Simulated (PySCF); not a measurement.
Some computed properties have been withheld. Give your best values.

C4H4NO (charge -1).
Numbering: `[N:1]#[C:2][CH2:3]/[CH:4]=[CH:5]\[O-:6]` (hydrogens: H7, H8 on C3; H9 on C4; H10 on C5)

Conformer (atom-mapped SMILES and torsion angles): `[N:1]#[C:2][CH2:3]/[CH:4]=[CH:5]\[O-:6]`: C2–C3–C4–C5 -118°.

```tsv
property	level	value
point group of the GFN2-xTB geometry	GFN2-xTB	?
rotational constants A, B, C of the GFN2-xTB geometry	GFN2-xTB	10.817, 1.861, 1.813 GHz
HOMO energy	PBE0/pcSseg-1	-0.20 eV
LUMO energy	PBE0/pcSseg-1	5.33 eV
13C chemical shifts (computed TMS as zero) by class	GIAO PBE0/pcSseg-1	166.9 (C5), 132.5 (C2), 67.0 (C4), 11.2 (C3) ppm
1H chemical shifts (computed TMS as zero) by class	GIAO PBE0/pcSseg-1	?
isotropic shieldings of nuclei other than C and H, by class	GIAO PBE0/pcSseg-1	?
```

The electronic properties come from PySCF, for the isolated species, density fitting. NMR classes are plain means over equivalent atoms (diastereotopic ones count apart unless rotation or inversion swaps them), as if these changed places fast; in this geometry the members of some classes differ. No diffuse functions stand in pcSseg-1, which bears on an anion's orbital energies.

Give the point group of the GFN2-xTB geometry.

C1.

What are the 1H chemical shifts (computed TMS as zero) by class?

8.29 (H10), 3.42 (H7/H8), 2.37 (H9) ppm.

The isotropic shieldings of nuclei other than C and H, by class?

-5 (N1), 17 (O6) ppm.

With B = h/(8π²I), that is 505.379 GHz u Å² over I, the principal moments of inertia are 46.7, 271.6 and 278.7 u Å² (most abundant isotopes); the inertial defect Ic − Ia − Ib is -39.6 u Å² (zero for a rigid planar frame, negative otherwise). The rotational constants make it an asymmetric top with κ = (2B − A − C)/(A − C) = -0.99, nearer the prolate limit (−1).

One conformer stands for the species.

Run time: the PBE0/pcSseg-1 NMR shielding run behind this (10 atoms in its input) needed 13 s of wall time on one thread of Intel Xeon Platinum 8488C, with a peak memory of 0.53 GiB. The host was shared with other jobs.
